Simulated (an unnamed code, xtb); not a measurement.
**Isomers of C4H6O2 in order of energy**

11 gas-phase structures of C4H6O2, from a drawn sample of its isomers (lower ones may exist). Each was relaxed with GFN2-xTB; where two conformers were screened, the lower at r2SCAN-D4/def2-SVP is listed:

A. `C=CC(=O)OC`, a singlet
B. `CO/C=C/C=O`, a singlet
C. `CC(=C=O)CO`, a singlet
D. `CC(=O)CC=O`, a singlet
E. `C=CCC(=O)O`, a singlet
F. `C=C(C)OC=O`, a singlet
G. `COC(C)=C=O`, a singlet
H. `C/C=C\OC=O`, a singlet
I. `C=C(C)C(=O)O`, a singlet
J. `C=C1COCO1`, a singlet
K. `C=COC(C)=O`, a singlet

Question: Make a reasoned guess at their ranking by r2SCAN-D4/def2-SVP single-point energy.

Answer: Calculated order at r2SCAN-D4/def2-SVP: I (0.0), E (23.8), K (41.3), A (51.5), D (53.9), H (61.5), F (65.1), B (117.0), C (120.8), J (132.2), G (189.7) kJ/mol. Less than 1 kcal/mol parts A and D; H and F; B and C, so the order within those pairs means little.

Energies above the lowest of each column, in kJ/mol; the last columns are at PBE-D3(BJ)/def2-SVP geometries and were run for some of them only (a dash: not run or not comparable):

| structure | GFN2-xTB | HF/STO-3G | r2SCAN-D4/def2-SVP | PBE-D3(BJ)/def2-SVP | CCSD(T)/def2-SVP + ΔMP2/def2-TZVPP |
| --- | --- | --- | --- | --- | --- |
| I | 0.0 | 80.2 | 0.0 | 0.0 | 0.0 |
| E | 16.7 | 103.0 | 23.8 | 21.6 | 15.0 |
| K | 6.2 | 73.2 | 41.3 | 39.5 | 45.1 |
| A | 28.7 | 89.4 | 51.5 | 52.9 | 51.7 |
| D | 44.8 | 74.1 | 53.9 | 47.4 | 53.2 |
| H | 24.2 | 94.2 | 61.5 | 54.4 | 65.0 |
| F | 24.6 | 104.3 | 65.1 | 59.4 | 63.2 |
| B | 81.5 | 142.6 | 117.0 | – | – |
| C | 77.1 | 160.4 | 120.8 | – | – |
| J | 19.6 | 0.0 | 132.2 | – | – |
| G | 100.3 | 167.3 | 189.7 | – | – |

CCSD(T)/def2-SVP + ΔMP2/def2-TZVPP puts I lowest of those it was run on; HF/STO-3G picks J. CCSD(T)/def2-SVP + ΔMP2/def2-TZVPP orders those it was run on as I (0.0), E (15.0), K (45.1), A (51.7), D (53.2), F (63.2), H (65.0) kJ/mol. Less than 1 kcal/mol parts A and D; F and H, so the order within those pairs means little. Flexible structures stand in one conformer each, not always the lowest. Frequencies (GFN2-xTB) were run for A, D, E, F, H, I, K alone. ΔMP2 is the change of the MP2 energy from the smaller to the larger basis.

Over these structures GFN2-xTB departs from r2SCAN-D4/def2-SVP by 23.4 kJ/mol on average once a common shift is removed. The r2SCAN-D4/def2-SVP energy: about 1.4 s on a shared host (unnamed code).

Hardware used for the timed runs behind this: 4 threads of Arm Neoverse V1. The machines were shared, and the unnamed code was a development build.
